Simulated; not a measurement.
Orbital energy against energy difference: ionisation energy by orbital energies and by energy differences in the cc-pvdz basis, for LiF, spin multiplicity 1. Computed by a small program with PySCF. The cation is unrestricted; errors are against CCSD(T) in this basis, not against experiment.

Geometry (angstrom):

| atom | x | y | z |
|---|---|---|---|
| Li | 0.0000 | 0.0000 | 0.0000 |
| F | 0.0000 | 0.0000 | 1.4490 |

CCSD(T) difference in the same basis = 11.3967 eV

IP-EOM-CCSD = 11.3112 eV

First vertical ionisation energy (eV):

| method | -e(HOMO) | E(cation) - E | error of -e(HOMO) | error of the difference |
|---|---|---|---|---|
| HF | 13.0618 | 9.897674 | 1.6652 | -1.4990 |
| LDA | 6.3881 | 12.521889 | -5.0086 | 1.1252 |
| PBE | 6.1964 | 12.049272 | -5.2003 | 0.6526 |
| B3LYP | 7.7839 | 11.978110 | -3.6128 | 0.5814 |
| PBE0 | 8.0241 | 11.753494 | -3.3726 | 0.3568 |
| CAM-B3LYP | 9.6500 | 11.983075 | -1.7466 | 0.5864 |
| LC-wPBE | 10.9371 | 11.981703 | -0.4595 | 0.5850 |

What does the comparison show, and why?

Koopmans errs by +1.67 eV and Delta-HF by -1.50 eV: relaxation, 3.16 eV, lowers the value and the missing correlation difference works against it. The PBE level is off by -5.2 eV through the wrong tail of its potential, though its energy difference is off by +0.65 eV; exact exchange deepens the level, and among the orbital energies LC-wPBE comes closest; among the differences PBE0 does.

The run behind this (2 atoms in its input) took 17 s (wall time) on one thread of Intel Xeon at 2.6 GHz. The host was shared, so the time is rough.
